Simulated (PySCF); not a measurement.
# CH3P (phosphethene) at CISD/STO-3G

What is the vertical singlet–triplet gap of CH3P (phosphethene) at CISD/STO-3G? 

The calculation is run with PySCF 2.14.0.

7 further runs of the same task are left out: 7 set aside as unsound or not needed.

## (1) The system as given

CH3P has 5 atoms, charge 0, and is taken as a singlet. SMILES: `C=P`. The coordinates come from a GFN2-xTB relaxation.

Bond lengths: C1–P2 1.663 Å, C1–H3 1.078 Å, C1–H4 1.077 Å, P2–H5 1.408 Å. Angles: C1–P2–H5 97.7°, P2–C1–H3 119.7°, P2–C1–H4 124.4°, H3–C1–H4 115.8°.

## (2) A single-point energy at CISD/STO-3G

geometry.xyz

```xyz
5

C     -0.215490    -0.492820     0.091040
P      0.745240     0.776720     0.571430
H     -0.319450    -1.355480     0.729180
H     -0.760850    -0.526780    -0.836820
H      0.550550     1.598360    -0.554830
```

calc.py

```python
# phosphethene
from pyscf import gto, scf, ci

mol = gto.M(
    atom='geometry.xyz',
    basis='sto-3g',
    spin=0,
    max_memory=1860,
    charge=0,
    verbose=4,
)

mf = scf.RHF(mol)
mf.conv_tol = 1e-10
mf.kernel()
if not mf.converged:
    mf = mf.newton().run(mf.mo_coeff, mf.mo_occ)

cisd = ci.CISD(mf, frozen=6)
cisd.kernel()
e_final = cisd.e_tot
print('E = %.10f Eh' % e_final)
```

Launch:

```
$ OMP_NUM_THREADS=1 python calc.py
```

Output:

```text
PySCF version 2.14.0

[INPUT] num. atoms = 5
[INPUT] num. electrons = 24
[INPUT] charge = 0
[INPUT] spin (= nelec alpha-beta = 2S) = 0
[INPUT] symmetry False subgroup None
[INPUT] Mole.unit = angstrom
[INPUT] Symbol           X                Y                Z      unit          X                Y                Z       unit  Magmom
[INPUT]  1 C     -0.215490000000  -0.492820000000   0.091040000000 AA   -0.407217082583  -0.931294828708   0.172040666380 Bohr   0.0
[INPUT]  2 P      0.745240000000   0.776720000000   0.571430000000 AA    1.408299497071   1.467788075472   1.079846199360 Bohr   0.0
[INPUT]  3 H     -0.319450000000  -1.355480000000   0.729180000000 AA   -0.603673010492  -2.561485967325   1.377950495510 Bohr   0.0
[INPUT]  4 H     -0.760850000000  -0.526780000000  -0.836820000000 AA   -1.437798121875  -0.995469927898  -1.581360615559 Bohr   0.0
[INPUT]  5 H      0.550550000000   1.598360000000  -0.554830000000 AA    1.040388717879   3.020462648460  -1.048476745692 Bohr   0.0

nuclear repulsion = 48.7771903650414
number of shells = 11
number of NR pGTOs = 51
number of NR cGTOs = 17
basis = sto-3g
ecp = {}

******** <class 'pyscf.scf.hf.RHF'> ********
method = RHF
initial guess = minao
damping factor = 0
level_shift factor = 0
DIIS = <class 'pyscf.scf.diis.CDIIS'>
diis_start_cycle = 1
diis_space = 8
diis_damp = 0
SCF conv_tol = 1e-10
SCF conv_tol_grad = None
SCF max_cycles = 50
direct_scf = True
direct_scf_tol = 1e-13
Set gradient conv threshold to 1e-05
Initial guess from minao.
init E= -375.830043329033
  HOMO = -0.206297037712252  LUMO = 0.0818381741989643  gap/eV = 7.84056
cycle= 1 E= -375.972639906903  delta_E= -0.143  |g|= 0.167  |ddm|=  2.7
  HOMO = -0.253262025940061  LUMO = 0.243351763153241  gap/eV = 13.51355
cycle= 2 E= -375.98319150141  delta_E= -0.0106  |g|= 0.0915  |ddm|= 0.361
  HOMO = -0.251190163130642  LUMO = 0.245225208236292  gap/eV = 13.50815
cycle= 3 E= -375.985713809355  delta_E= -0.00252  |g|= 0.0187  |ddm|= 0.149
  HOMO = -0.259702809728592  LUMO = 0.238047263333094  gap/eV = 13.54447
cycle= 4 E= -375.985905609352  delta_E= -0.000192  |g|= 0.00393  |ddm|= 0.041
  HOMO = -0.25856900596974  LUMO = 0.239115614186137  gap/eV = 13.54269
cycle= 5 E= -375.985915428954  delta_E= -9.82e-06  |g|= 0.00146  |ddm|= 0.0111
  HOMO = -0.258620878076788  LUMO = 0.239077274623775  gap/eV = 13.54306
cycle= 6 E= -375.985917512099  delta_E= -2.08e-06  |g|= 0.000309  |ddm|= 0.00616
  HOMO = -0.258664556639307  LUMO = 0.239042866686413  gap/eV = 13.54331
cycle= 7 E= -375.985917588643  delta_E= -7.65e-08  |g|= 2.46e-05  |ddm|= 0.00122
  HOMO = -0.258661668622478  LUMO = 0.239043543203799  gap/eV = 13.54325
cycle= 8 E= -375.985917589072  delta_E= -4.29e-10  |g|= 1.59e-06  |ddm|= 8.29e-05
  HOMO = -0.258661830703838  LUMO = 0.239043759594529  gap/eV = 13.54326
cycle= 9 E= -375.985917589075  delta_E= -2.44e-12  |g|= 1.61e-07  |ddm|= 5.42e-06
  HOMO = -0.258661808810361  LUMO = 0.239043724337773  gap/eV = 13.54326
Extra cycle  E= -375.985917589074  delta_E= 5.12e-13  |g|= 5.06e-08  |ddm|= 3.75e-07
converged SCF energy = -375.985917589074

******** <class 'pyscf.ci.cisd.RCISD'> ********
CISD nocc = 6, nmo = 11
frozen orbitals 6
max_cycle = 50
direct = 0
conv_tol = 1e-09
max_cycle = 50
max_space = 12
lindep = 0
nroots = 1
Init t2, MP2 energy = -0.118224945235864
RCISD converged
E(RCISD) = -376.1252278198813  E_corr = -0.1393102308073104
E = -376.1252278199 Eh
```

Run time: 0.87 s. Hardware: 1 thread of Intel Xeon Platinum 8259CL at 2.50GHz (Skylake/Cascade Lake), shared host; peak memory 0.1 GiB.

## (3) The triplet

mol.xyz

```xyz
5

C     -0.215490    -0.492820     0.091040
P      0.745240     0.776720     0.571430
H     -0.319450    -1.355480     0.729180
H     -0.760850    -0.526780    -0.836820
H      0.550550     1.598360    -0.554830
```

calc.py

```python
from pyscf import gto, scf, ci

molecule = gto.M(
    atom='mol.xyz',
    basis='sto-3g',
    max_memory=1860,
    verbose=3,
    spin=2,
)

hf = scf.UHF(molecule)
hf.conv_tol = 1e-10
hf.kernel()
if not hf.converged:
    hf = hf.newton().run(hf.mo_coeff, hf.mo_occ)

cisd = ci.CISD(hf, frozen=6)
cisd.kernel()
e_final = cisd.e_tot
print(f'total energy: {e_final:.8f} hartree')
```

Launch:

```
$ OMP_NUM_THREADS=1 python calc.py
```

Output:

```text
WARN: HOMO 0.0818381741989643 >= LUMO -0.206297037712252

converged SCF energy = -375.932777353943  <S^2> = 2.0166718  2S+1 = 3.0110941
E(UCISD) = -376.011225356944  E_corr = -0.07844800300135507
total energy: -376.01122536 hartree
```

Wall time 0.89 s (1 thread of Intel Xeon Platinum 8259CL at 2.50GHz (Skylake/Cascade Lake), shared host); peak memory 0.1 GiB.

## (4) Summary of results

At CISD/STO-3G, 6 core orbitals frozen:

| quantity | value |
| --- | --- |
| singlet: total energy | -376.12523 Eh |
| singlet: dipole moment (Hartree–Fock density) | 0.36 D |
| singlet: HOMO energy (Hartree–Fock orbitals) | -7.04 eV |
| singlet: LUMO energy (Hartree–Fock orbitals) | 6.50 eV |
| singlet: HOMO–LUMO gap (Hartree–Fock orbitals) | 13.54 eV |
| singlet: correlation energy (6 core orbitals frozen) | -139.3 mEh |
| triplet: total energy | -376.01123 Eh |
| triplet: dipole moment (Hartree–Fock density) | 0.54 D |
| triplet: HOMO energy (Hartree–Fock orbitals) (highest over α and β) | -5.34 eV |
| triplet: LUMO energy (Hartree–Fock orbitals) (lowest over α and β) | 4.89 eV |
| triplet: correlation energy (6 core orbitals frozen) | -78.4 mEh |
| triplet: ⟨S²⟩ of the reference determinant | 2.017 |
| vertical energy of the triplet above the singlet | 3.102 eV |

In words: At this shape the triplet lies 3.10 eV (72 kcal/mol) above the singlet. In a minimal basis such a difference can be off by several eV, whatever the method. Mulliken charges (singlet) of the mean-field density run from -0.34 on C1 to +0.37 on P2.
